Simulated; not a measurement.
Compare A (`NC1=CS1`) with its isomer B (`N=CC=S`).

Computed with an electronic-structure code on PBE0-D4/def2-TZVP structures; ΔE is electronic, products minus reactants. CCSD(T)/CBS adds triple-zeta CCSD(T) − MP2 to the extrapolated MP2 energy (def2 sets, frozen cores). DFT in def2-TZVPP. Each species was taken in one conformer, which may not be the lowest.

(1) Which is lower in electronic energy at CCSD(T)/CBS, and by how much? (Best estimate.)

(2) Give E(B) − E(A) in kJ/mol with HF/def2-TZVPP, MP2/def2-TZVPP, BLYP-D4, PBE0-D4, CCSD(T)/def2-SVP, ωB97M-V, LDA (SPW92). (An estimate is asked.)

(3) Does the order hold for the free energy at 298.15 K (harmonic terms from PBE0-D4)? (Estimate.)

Largest T1 diagnostic: 0.015.

Answers

(1) The program gave: B, by 117.9 kJ/mol.

(2) The program gave: HF/def2-TZVPP -129.7, MP2/def2-TZVPP -111.2, BLYP-D4 -123.3, PBE0-D4 -96.0, CCSD(T)/def2-SVP -153.0, ωB97M-V -107.1, LDA (SPW92) -78.6. None reverses the order clearly.

(3) The program gave: Yes: G(B) − G(A) = -114.8 kJ/mol, for one conformer each.

From r2SCAN to r2SCAN0 (25 % exact exchange), in def2-TZVPP and without D4, E(B) − E(A) moves by +6.7 kJ/mol. At CCSD(T), def2-SVP lies −35.1 kJ/mol from the extrapolated value and def2-TZVPP −11.3 kJ/mol.

Wall-clock times of runs on species here (7 atoms): BLYP-D4/def2-TZVPP single point (2 runs), 1.8 to 1.9 s each; PBE0-D4/def2-TZVPP single point (2 runs), 2.4 to 2.5 s each; PBE0-D4/def2-TZVP relaxation (2 runs), 19 to 23 s each; PBE0-D4/def2-TZVP vibrational analysis (2 runs), 75 to 80 s each. They ran on 2 threads of Arm Neoverse V1. The hosts were shared, and the program was a development build.
